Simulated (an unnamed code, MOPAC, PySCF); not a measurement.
Dimer: H2O (SMILES O) (first 3 atoms) with C2H2 (SMILES C#C); geometry from B3LYP-D3(BJ)/def2-TZVP.
(charge 0, multiplicity 1):
```xyz
7

O      0.08452    -0.31129    -0.10994
H      0.94370    -0.13828    -0.50904
H     -0.54013     0.24481    -0.58741
C     -0.05013    -0.12268     3.10197
C     -0.08339     0.02287     4.29100
H     -0.01884    -0.24594     2.03995
H     -0.11398     0.14773     5.34560
```

Interaction energies are E(AB) − E(A) − E(B) at the monomers' geometry in the complex; basis-set methods are counterpoise corrected.

The state that PM6 reach isn't checked.

Programs: unnamed code; MOPAC for PM6 (differences of heats of formation); PySCF for the dispersion terms. Each number belongs to the level named beside it.

Task: One of these levels gives -3.04 kcal/mol for the interaction energy. Which one is it?
A. PBE0-D4/def2-TZVPPD
B. CAM-B3LYP/def2-TZVPPD
C. PM6

Result: A, PBE0-D4/def2-TZVPPD. The others give -1.81 (PM6), -2.73 (CAM-B3LYP/def2-TZVPPD)
